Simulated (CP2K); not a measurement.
# BH2ClO (SMILES OBCl) at GFN1-xTB

Aim: the energy change on altering one bond length of BH2ClO at GFN1-xTB, from 2 runs. 

The calculation is run with CP2K 2026.2.

5 further runs of the same task are left out: 2 that didn't finish, 3 set aside as unsound or not needed.

### Step 1. The molecule

BH2ClO has 5 atoms, charge 0, and is taken as a singlet. SMILES: `OBCl`. The coordinates come from a PBE0-D4/def2-TZVP relaxation. This is one conformer, not always the lowest.

Bond lengths: O1–B2 1.340 Å, B2–Cl3 1.766 Å, O1–H4 0.963 Å, B2–H5 1.189 Å. Angles: O1–B2–Cl3 121.0°, O1–B2–H5 119.8°, Cl3–B2–H5 119.2°, B2–O1–H4 113.9°.

### Step 2. A single-point energy at GFN1-xTB

qs.inp

```
&GLOBAL
 PROJECT_NAME qs
 RUN_TYPE ENERGY
 PRINT_LEVEL MEDIUM
&END

&FORCE_EVAL
 METHOD QS
 &DFT
  &QS
   METHOD XTB
   EPS_DEFAULT 1.0E-10
   &XTB
    GFN_TYPE TBLITE
    &TBLITE
     METHOD GFN1
    &END
    CHECK_ATOMIC_CHARGES F
   &END
  &END
  &POISSON
   PERIODIC NONE
   POISSON_SOLVER ANALYTIC
  &END
  &SCF
   SCF_GUESS ATOMIC
   EPS_SCF 1.0E-06
   MAX_SCF 150
   ADDED_MOS 8
   &DIAGONALIZATION
    ALGORITHM STANDARD
   &END
   &MIXING
    METHOD DIRECT_P_MIXING
    ALPHA 0.4
   &END
   &SMEAR ON
    METHOD FERMI_DIRAC
    ELECTRONIC_TEMPERATURE [K] 300
   &END
  &END
  &PRINT
   &MOMENTS
    PERIODIC F
    REFERENCE COM
    MAX_MOMENT 1
   &END
   &MO ON
    ENERGIES T
    OCCUPATION_NUMBERS T
    NDIGITS 6
    &EACH
     QS_SCF 0
    &END
    ADD_LAST NUMERIC
   &END
   &HIRSHFELD OFF
   &END
  &END
 &END
 &SUBSYS
  &CELL
   ABC 10.7 10.3 9
   PERIODIC NONE
  &END
  &COORD
   UNIT bohr
   O     -1.6314006    -1.1689846    -0.0054802
   B      0.7162062    -0.2592704     0.2605932
   Cl     1.4902380     2.8270303    -0.7470087
   H     -2.7924483     0.0022677    -0.7742208
   H      2.3117020    -1.5403158     1.1878818
  &END
  &TOPOLOGY
   &CENTER_COORDINATES
   &END
  &END
 &END
&END
```

On the command line:

```
$ OMP_NUM_THREADS=1 cp2k.psmp -i qs.inp > qs.out 2>&1
```

The program printed:

```text
CP2K| version string:                                       CP2K version 2026.2
[...]
 GLOBAL| Method name                                                        CP2K
[...]
 GLOBAL| Run type                                                         ENERGY
[...]
                             - Atoms:                                          5
[...]
                             - Spherical basis functions:                     21
[...]
 Number of electrons:                                                         18
[...]
  *** SCF run converged in    12 steps ***
[...]
  Fermi energy:                                                -0.26748673064359
[...]
 TB_DIPOLE| Moment [Debye]         -0.82376032      -0.17379784      -0.15037002
 TB_DIPOLE| Derivative [a.u.]       0.00000000       0.00000000       0.00000000
[...]
 ENERGY| Total FORCE_EVAL ( QS ) energy [hartree]            -11.501657707744984
[...]
```

Run time: 0.22 s. Hardware: 1 thread of Arm Neoverse V2, shared host.

### Step 3. The distorted shape, same level

gas.inp

```
&GLOBAL
   PROJECT_NAME gas
   RUN_TYPE ENERGY
   PRINT_LEVEL MEDIUM
&END

&FORCE_EVAL
   METHOD QS
   &DFT
      CHARGE 0
      MULTIPLICITY 1
      &QS
         METHOD XTB
         EPS_DEFAULT 1.0E-10
         &XTB
            GFN_TYPE TBLITE
            &TBLITE
               METHOD GFN1
            &END
            CHECK_ATOMIC_CHARGES F
         &END
      &END
      &POISSON
         PERIODIC NONE
         POISSON_SOLVER ANALYTIC
      &END
      &SCF
         SCF_GUESS ATOMIC
         EPS_SCF 1.0E-06
         MAX_SCF 150
         ADDED_MOS 8
         &DIAGONALIZATION
            ALGORITHM STANDARD
         &END
         &MIXING
            METHOD DIRECT_P_MIXING
            ALPHA 0.4
         &END
         &SMEAR ON
            METHOD FERMI_DIRAC
            ELECTRONIC_TEMPERATURE [K] 300
         &END
      &END
      &PRINT
         &MOMENTS
            PERIODIC F
            REFERENCE COM
            MAX_MOMENT 1
         &END
         &MO ON
            ENERGIES T
            OCCUPATION_NUMBERS T
            NDIGITS 6
            &EACH
               QS_SCF 0
            &END
            ADD_LAST NUMERIC
         &END
         &HIRSHFELD OFF
         &END
      &END
   &END
   &SUBSYS
      &CELL
         ABC [angstrom] 11.1 10.7 9.3
         PERIODIC NONE
      &END
      &COORD
         UNIT bohr
         O     -2.4292051    -0.5284166    -0.4691585
         B     -0.0815984     0.3812976    -0.2030851
         Cl     0.6924334     3.4675983    -1.2106871
         H     -3.5902529     0.6428357    -1.2378991
         H      2.3117020    -1.5403158     1.1878818
      &END
      &TOPOLOGY
         &CENTER_COORDINATES
         &END
      &END
   &END
&END
```

On the command line:

```
$ OMP_NUM_THREADS=1 cp2k.psmp -i gas.inp > gas.out 2>&1
```

The program printed:

```text
CP2K| version string:                                       CP2K version 2026.2
[...]
 GLOBAL| Method name                                                        CP2K
[...]
 GLOBAL| Run type                                                         ENERGY
[...]
                             - Atoms:                                          5
[...]
                             - Spherical basis functions:                     21
[...]
 Number of electrons:                                                         18
[...]
  *** SCF run converged in    14 steps ***
[...]
  Fermi energy:                                                -0.27054012800577
[...]
 TB_DIPOLE| Moment [Debye]         -1.22318312       0.46007922      -0.50561974
 TB_DIPOLE| Derivative [a.u.]       0.00000000       0.00000000       0.00000000
[...]
 ENERGY| Total FORCE_EVAL ( QS ) energy [hartree]            -11.436205479842011
[...]
```

Wall time 0.22 s (1 thread of Arm Neoverse V2, shared host).

### Step 4. What came out

Level: GFN1-xTB.

| quantity | value |
| --- | --- |
| first shape: total energy | -11.50166 Eh |
| first shape: dipole moment (from atomic charges alone) | 0.86 D |
| first shape: HOMO energy | -12.55 eV |
| first shape: LUMO energy | -6.38 eV |
| first shape: HOMO–LUMO gap | 6.17 eV |
| first shape: dispersion energy | -2.58 kJ/mol |
| distorted shape: total energy | -11.43621 Eh |
| distorted shape: dipole moment (from atomic charges alone) | 1.40 D |
| distorted shape: HOMO energy | -11.87 eV |
| distorted shape: LUMO energy | -6.45 eV |
| distorted shape: HOMO–LUMO gap | 5.42 eV |
| distorted shape: dispersion energy | -3.20 kJ/mol |
| energy change with the B2–H5 bond stretched from 1.189 to 1.783 Å | 1.781 eV |

What this shows: With the B2–H5 bond stretched from 1.189 to 1.783 Å the energy rises by 1.78 eV (172 kJ/mol). The first shape isn't relaxed at this level, so the change isn't measured from a minimum. The dipole (first shape) comes from point charges on the atoms alone, without atomic dipoles, so it is partial. The dipole (distorted shape) comes from point charges on the atoms alone, without atomic dipoles, so it is partial.
